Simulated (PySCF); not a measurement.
**Telling isomers of C$_{3}$H$_{6}$N$_{2}$ apart by NMR**

- σ from GIAO-PBE0/pcSseg-1
- couplings computed with B3LYP/pcJ-1 (spin–dipole term left out of most H,H and C,H couplings)
- GFN2-xTB geometry
- code: PySCF 2.14
- one averaged value for each set of equivalent atoms, non-relativistic, a single conformation, gas phase

Scale: TMS for 1H and 13C (reference shieldings calculated alike). Multiplet labels drop J under 1 Hz and among equivalent protons, and merge close values. Unscaled 3J(H,H) run several per cent high. Vicinal couplings that depend on rotamer populations or ring flexing (ring, CH–CH, X–H and H–F types) are those of the one conformer. Shifts are as computed. Against solution values, carbons near 30 ppm lie about +3 ppm off and those near 130 ppm about +5 ppm. Of 1211 compounds with measured shifts, 218 miss one by over three times the rms of a fit or turn the order of signals round; such compounds aren't used in these exercises. OH and NH positions are gas-phase values without hydrogen bonding to other molecules.

(1) Tabulate the signals of `CN(C)C#N`, `C1=NNCC1` and their relative energies.

(2) What is the quickest way to tell CN(C)C#N from C1=NNCC1?

Results:

(1) 
```tsv
SMILES	carbon types	δC	δH	E rel. (kcal/mol)
CN(C)C#N	1×C 2×CH3	122.3, 41.4	2.79 (s, 6H)	0.0
C1=NNCC1	1×CH 2×CH2	136.4, 46.9, 35.6	6.26 (t, 1H), 4.74 (br s, 1H), 3.53 (m, 2H), 2.75 (m, 2H)	6.0
```

Energies are electronic energies at PBE0/pcSseg-1 on these geometries, without zero-point or thermal terms, each for the one conformer computed, which needn't be the lowest.

(2) Count the carbon signals: 2 against 3. The first has a nitrile carbon (C) at 122.3 ppm, the second a C=N carbon (CH) at 136.4 ppm. In the proton spectra the most deshielded non-exchanging signals are 2.79 (s, 6H) and 6.26 (t, J = 2.4 Hz, 1H).

Wall-clock times with 11 atoms in the input: PBE0/pcSseg-1 NMR shielding (2 runs), 5.4 to 31 s each; B3LYP/pcJ-1 indirect spin-spin coupling (2 runs), 12 to 48 s each. They ran on one thread (processor not recorded). Each time covers all that its run computed.
